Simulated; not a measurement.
The gradient vanishes at this geometry of C2H3N, reached from a start meant as acetonitrile (point group C3v).

```xyz
6

C      2.1885    -0.0072     0.0380
C      0.9366    -0.0026     0.0165
N     -0.4834     0.0016    -0.0084
H     -0.8713    -0.7073    -0.6592
H     -0.8976    -0.1999     0.9214
H     -0.8728     0.9154    -0.3082
```
Charge 0, spin multiplicity 1.

A frequency calculation with PBE/def2-TZVP, restricted follows. What does it show?

Minimum. Vibrational wavenumbers (cm⁻¹): 154, 155, 860, 1027, 1027, 1426 (the lowest ones). Another start of this set ends 111.0 kcal/mol lower at this level (the intended structure, SMILES CC#N; C3v).
